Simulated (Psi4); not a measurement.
# CH5Si (SMILES [CH2][SiH3]): UCCSD/6-31G(d) (density fitting, density fitting for correlation, Cartesian functions, ddCOSMO acetonitrile, qc module occ)

What is the vertical ionisation energy of CH5Si at UCCSD/6-31G* (density fitting, density fitting for correlation, Cartesian functions, ddCOSMO acetonitrile, qc module occ)? 

Program for the calculation: Psi4 1.11.

6 further runs of the same task are left out: 4 that didn't finish, 2 set aside as unsound or not needed.

## (1) Starting point

The species is CH5Si (7 atoms), meant as a doublet with charge 0. SMILES: `[CH2][SiH3]`. The shape is that of a PBE0-D4/def2-TZVP optimisation.

Bond lengths: C1–Si2 1.840 Å, C1–H3 1.085 Å, C1–H4 1.085 Å, Si2–H5 1.492 Å, Si2–H6 1.487 Å, Si2–H7 1.487 Å. Angles: C1–Si2–H5 111.3°, C1–Si2–H6 110.4°, C1–Si2–H7 110.3°, Si2–C1–H3 122.6°, Si2–C1–H4 122.6°, H5–Si2–H6 107.7°, H5–Si2–H7 107.7°, H6–Si2–H7 109.4°, H3–C1–H4 114.8°.

## (2) A single-point energy at UCCSD/6-31G(d) (density fitting, density fitting for correlation, Cartesian functions, ddCOSMO acetonitrile, qc module occ)

The input, run.py:

```python
import psi4

psi4.set_memory(1600000000)
psi4.set_num_threads(1)
psi4.core.set_output_file('psi4.out', False)

molecule = psi4.geometry("""
0 2
C     -0.172600    -1.103000     0.047400
Si     0.132300     0.709800    -0.029000
H     -1.139000    -1.522200     0.308500
H      0.588300    -1.834800    -0.203800
H     -0.191200     1.256600    -1.379100
H     -0.719700     1.420100     0.961800
H      1.563100     1.005600     0.248500
symmetry c1
""")

options = {'reference': 'uhf', 'scf_type': 'df', 'freeze_core': True, 'cc_type': 'df', 'qc_module': 'occ', 'ddx': True, 'ddx_model': 'cosmo', 'ddx_solvent': 'acetonitrile', 'ddx_radii_set': 'uff'}
psi4.set_options(options)

e, wfn = psi4.energy("ccsd/6-31G*", return_wfn=True)
print(f'total energy {e:.8f} hartree = {e * 27.211386:.5f} eV')
```

Launch:

```
$ python run.py
```

psi4.out:

```text
[...]
  Running in c1 symmetry.
[...]
  Nuclear repulsion =   56.021931243613906
[...]
  Multiplicity = 2
[...]
  Nalpha       = 13
  Nbeta        = 12
[...]
    Number of basis functions: 44
[...]
   @DF-UHF iter   1:  -329.58564285526882   -7.84261e-01   5.23870e-03 ADIIS/DIIS
[...]
   @DF-UHF iter  13:  -329.64441045838669   -1.70530e-13   5.19957e-09 DIIS
[...]
   @S^2 Observed:                7.607880805E-01
[...]
    Orbital Energies [Eh]
    ---------------------
    Alpha Occupied:
       1A    -68.762523     2A    -11.232198     3A     -6.120886
       4A     -4.227417     5A     -4.227178     6A     -4.226306
       7A     -0.947435     8A     -0.702681     9A     -0.583835
      10A     -0.497002    11A     -0.492575    12A     -0.473356
      13A     -0.379761
    Alpha Virtual:
      14A      0.158304    15A      0.195048    16A      0.206291
      17A      0.282811    18A      0.287910    19A      0.300870
      20A      0.371546    21A      0.396488    22A      0.434245
      23A      0.510490    24A      0.715341    25A      0.743635
[...]
  @DF-UHF Final Energy:  -329.64441045838669
   => Energetics <=
    Nuclear Repulsion Energy =             56.0219312436139063
    One-Electron Energy =                -566.0902198553194467
    Two-Electron Energy =                 180.4250194537280834
    DD Solvation Energy =                 -0.0011413004091845
    Total Energy =                       -329.6444104583866306
  UHF NO Occupations:
  HONO-2 :   11  A 1.9991008
[...]
 Multipole Moments:
 ------------------------------------------------------------------------------------
     Multipole            Electronic (a.u.)      Nuclear  (a.u.)        Total (a.u.)
 ------------------------------------------------------------------------------------
 L = 1.  Multiply by 2.5417464519 to convert [e a0] to [Debye]
 Dipole X            :          0.0260170           -0.0831940           -0.0571770
 Dipole Y            :          0.0567191           -0.4065953           -0.3498762
 Dipole Z            :          0.0464172           -0.0285948            0.0178225
 Magnitude           :                                                    0.3549651
[...]
	DF-SCS-MP2 Total Energy (a.u.)     :  -329.83479957374703
	DF-SOS-MP2 Total Energy (a.u.)     :  -329.83803169387846
	DF-SCS(N)-MP2 Total Energy (a.u.)  :  -329.70598487358461
[...]
	DF-MP2 Total Energy (a.u.)         :  -329.82833533348406
[...]
	DF-CCSD Total Energy (a.u.)        :  -329.86589431794300
[...]
```

The script printed:

```text
total energy -329.86589432 hartree = -8976.10818 eV
```

It took 12 s on 1 thread of Intel Xeon Platinum 8375C at 2.90GHz (Ice Lake), shared host; peak memory 0.22 GiB.

## (3) The singlet cation at the same level

The input, ch5si.json:

```json
{
  "schema_name": "qcschema_input",
  "schema_version": 1,
  "molecule": {
    "schema_name": "qcschema_molecule",
    "schema_version": 2,
    "symbols": ["C", "Si", "H", "H", "H", "H", "H"],
    "geometry": [-0.32616673, -2.08436792, 0.08957302, 0.25001077, 1.3413276, -0.05480206, -2.15239806, -2.87654111, 0.58298051, 1.11172588, -3.46726949, -0.38512618, -0.36131564, 2.37462985, -2.6061213, -1.36003589, 2.68360007, 1.81753859, 2.95383091, 1.90030859, 0.46959694],
    "molecular_charge": 1,
    "molecular_multiplicity": 1,
    "fix_symmetry": "c1"
  },
  "driver": "energy",
  "model": {
    "method": "ccsd",
    "basis": "6-31G*"
  },
  "keywords": {
    "reference": "uhf",
    "scf_type": "df",
    "freeze_core": true,
    "cc_type": "df",
    "qc_module": "occ",
    "ddx": true,
    "ddx_model": "cosmo",
    "ddx_solvent": "acetonitrile",
    "ddx_radii_set": "uff"
  }
}
```

Launch:

```
$ psi4 --qcschema ch5si.json -n 1 --memory 1600MB
```

stdout:

```text
[...]
  Running in c1 symmetry.
[...]
  Nuclear repulsion =   56.021931234496002
[...]
  Multiplicity = 1
[...]
  Nalpha       = 12
  Nbeta        = 12
[...]
    Number of basis functions: 44
[...]
   @DF-UHF iter   1:  -329.36568263315189   -5.64301e-01   4.77571e-03 DIIS/ADIIS
[...]
   @DF-UHF iter  11:  -329.42320011463158   -5.79803e-11   5.13681e-09 DIIS
[...]
   @S^2 Observed:               -1.776356839E-14
[...]
    Orbital Energies [Eh]
    ---------------------
    Alpha Occupied:
       1A    -68.815522     2A    -11.429831     3A     -6.177006
       4A     -4.283723     5A     -4.282647     6A     -4.282197
       7A     -1.038646     8A     -0.773039     9A     -0.715518
      10A     -0.594734    11A     -0.517620    12A     -0.509905
    Alpha Virtual:
      13A     -0.063802    14A      0.128148    15A      0.163519
      16A      0.192741    17A      0.232699    18A      0.240564
      19A      0.268141    20A      0.340191    21A      0.361015
      22A      0.393135    23A      0.453243    24A      0.636794
      25A      0.656227    26A      0.724565    27A      0.778133
[...]
  @DF-UHF Final Energy:  -329.42320011463158
   => Energetics <=
    Nuclear Repulsion Energy =             56.0219312344960017
    One-Electron Energy =                -559.3207150149645486
    Two-Electron Energy =                 173.9812997074790815
    DD Solvation Energy =                 -0.1057160416420305
    Total Energy =                       -329.4232001146315270
  UHF NO Occupations:
  HONO-2 :   10  A 2.0000000
[...]
 Multipole Moments:
 ------------------------------------------------------------------------------------
     Multipole            Electronic (a.u.)      Nuclear  (a.u.)        Total (a.u.)
 ------------------------------------------------------------------------------------
 L = 1.  Multiply by 2.5417464519 to convert [e a0] to [Debye]
 Dipole X            :         -0.2857354           -0.0831940           -0.3689294
 Dipole Y            :         -1.6469742           -0.4065953           -2.0535696
 Dipole Z            :          0.0454779           -0.0285948            0.0168832
 Magnitude           :                                                    2.0865143
[...]
	DF-SCS-MP2 Total Energy (a.u.)     :  -329.60470747139357
	DF-SOS-MP2 Total Energy (a.u.)     :  -329.61023812779734
	DF-SCS(N)-MP2 Total Energy (a.u.)  :  -329.46996445724409
[...]
	DF-MP2 Total Energy (a.u.)         :  -329.59364615858607
[...]
	DF-CCSD Total Energy (a.u.)        :  -329.63485090276282
[...]
```

The result, in JSON:

```text
{
 "driver": "energy",
 "model": {
  "method": "ccsd",
  "basis": "6-31G*"
 },
 "success": true,
 "return_result": -329.6348509027628,
 "properties": {
  "calcinfo_nbasis": 44,
  "calcinfo_nmo": 44,
  "calcinfo_nalpha": 12,
  "calcinfo_nbeta": 12,
  "calcinfo_natom": 7,
  "nuclear_repulsion_energy": 56.021931234495995,
  "return_energy": -329.6348509027628,
  "scf_one_electron_energy": -559.3207150149645,
  "scf_two_electron_energy": 173.98129970747908,
  "scf_dipole_moment": [-0.36892938254621577, -2.0535695672233736, 0.016883173455293055],
  "scf_total_energy": -329.4232001146316,
  "scf_iterations": 11,
  "mp2_same_spin_correlation_energy": -0.02657064921163336,
  "mp2_opposite_spin_correlation_energy": -0.14387539474287891,
  "mp2_singles_energy": 0.0,
  "mp2_doubles_energy": -0.1704460439545123,
  "mp2_correlation_energy": -0.1704460439544846,
  "mp2_total_energy": -329.59364615858607,
  "ccsd_singles_energy": 0.0,
  "ccsd_doubles_energy": -0.21165078813123728,
  "ccsd_correlation_energy": -0.21165078813123728,
  "ccsd_total_energy": -329.6348509027628
 }
}
```

It took 11 s on 1 thread of Intel Xeon Platinum 8375C at 2.90GHz (Ice Lake), shared host; peak memory 0.22 GiB.

## (4) Summary of results

Level: UCCSD/6-31G* (density fitting, density fitting for correlation, Cartesian functions, ddCOSMO acetonitrile, qc module occ), 6 core orbitals frozen.

| quantity | value |
| --- | --- |
| doublet CH5Si: total energy | -329.86589 Eh |
| doublet CH5Si: HOMO energy (Hartree–Fock orbitals) (highest over α and β) | -10.33 eV |
| doublet CH5Si: LUMO energy (Hartree–Fock orbitals) (lowest over α and β) | 2.70 eV |
| doublet CH5Si: correlation energy (6 core orbitals frozen) | -221.5 mEh |
| doublet CH5Si: solvent term in the energy | -3.0 kJ/mol |
| doublet CH5Si: ⟨S²⟩ of the reference determinant | 0.761 |
| singlet cation: total energy | -329.63485 Eh |
| singlet cation: HOMO energy (Hartree–Fock orbitals) | -13.88 eV |
| singlet cation: LUMO energy (Hartree–Fock orbitals) | -1.74 eV |
| singlet cation: HOMO–LUMO gap (Hartree–Fock orbitals) | 12.14 eV |
| singlet cation: correlation energy (6 core orbitals frozen) | -211.7 mEh |
| singlet cation: solvent term in the energy | -277.6 kJ/mol |
| vertical ionisation energy (to the singlet cation) | 6.287 eV |

What this shows: Removing an electron at fixed nuclei costs 6.29 eV (607 kJ/mol). The continuum is in equilibrium with both charges, so this lies below a true vertical value in solution, where the slow polarisation stays frozen. Only the singlet of the ionised species was computed; a triplet could lie lower.
